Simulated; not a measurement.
Basis-set extrapolation for C4H8S, SMILES `C1CCSC1` (PBE0-D4/def2-TZVP geometry, frozen core). Multiplicity 1, RHF reference.

```
                      def2-TZVPP   def2-QZVPP
                 HF  -553.730966  -553.749389
    MP2 correlation    -0.863432    -0.921925
CCSD(T) correlation    -0.954961      not run
```

Energies in hartree. Use E(X) = E(∞) + A·exp(−7.88·√X) for Hartree–Fock and E(X) = E(∞) + B·X^(−2.97) for correlation, with X = 3 and 4, and add CCSD(T) minus MP2 of the smaller set to the MP2 limit.

**Question.** What is the CCSD(T) energy at the basis-set limit?

**Answer.** HF limit: -553.749389 + (-0.018423) × 0.13774 = -553.75193. MP2 limit: -0.921925 + (-0.058493) × 0.74074 = -0.96525. Higher-order term: -0.954961 − (-0.863432) = -0.09153. Total: -554.80871 hartree, 322.4 kJ/mol below CCSD(T)/def2-TZVPP.

Wall-clock times of runs on this molecule (13 atoms): PBE0-D4/def2-TZVPP single point, 3.5 s; CCSD(T)/def2-TZVPP single point, 3.8 min. They ran on 4 threads of Arm Neoverse V2. The hosts were shared, so the times are rough. The program was a development build.
